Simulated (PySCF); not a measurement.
## pyrazole: gas-phase deprotonation enthalpies at several levels

Structure: `c1cn[nH]c1` (C3H4N2). Atom numbers as in the mapped SMILES `[cH:1]1[cH:2][n:3][nH:4][cH:5]1`. These are map numbers, not IUPAC locants.

All levels share the PBE0-D3(BJ)/ma-def2-SVP structures and the PBE0-D3(BJ)/ma-def2-SVP thermal terms; only the single-point energies (PySCF) change. Values are gas-phase deprotonation enthalpies (298 K, kJ/mol).

Measured (NIST Chemistry WebBook): deprotonation enthalpy (ΔH) 1479 kJ/mol.

| level | N4 | C5 | C1 | C2 | time |
| --- | --- | --- | --- | --- | --- |
| BLYP-D3(BJ)/ma-def2-TZVP (grid 2, guess huckel) | 1477 | 1604 | 1652 | 1661 | 3.3 min |
| PBE0-D3(BJ)/ma-def2-TZVP | 1493 | 1620 | 1672 | 1689 | – |
| TPSSh-D3(BJ)/ma-def2-TZVP (grid 3) | 1496 | 1625 | 1676 | 1690 | 2.1 min |
| BHandHLYP/6-311+G** | 1497 | 1621 | 1678 | 1696 | 25 s |

Times are wall times for all single points of a level on 1 thread of Arm Neoverse N1, a shared host; the dash marks the run that also made the structures. BLYP ran on a slower path of this set-up, which computes the density-fitting integrals anew in every SCF cycle while the other levels store them. So the times needn't show the usual order of cost, and those levels read slower than they are.

The widest spread is that of C2: 36 kJ/mol, from 1661 to 1696.

Differences come from unrounded values, so a last digit can differ from that of the printed terms.
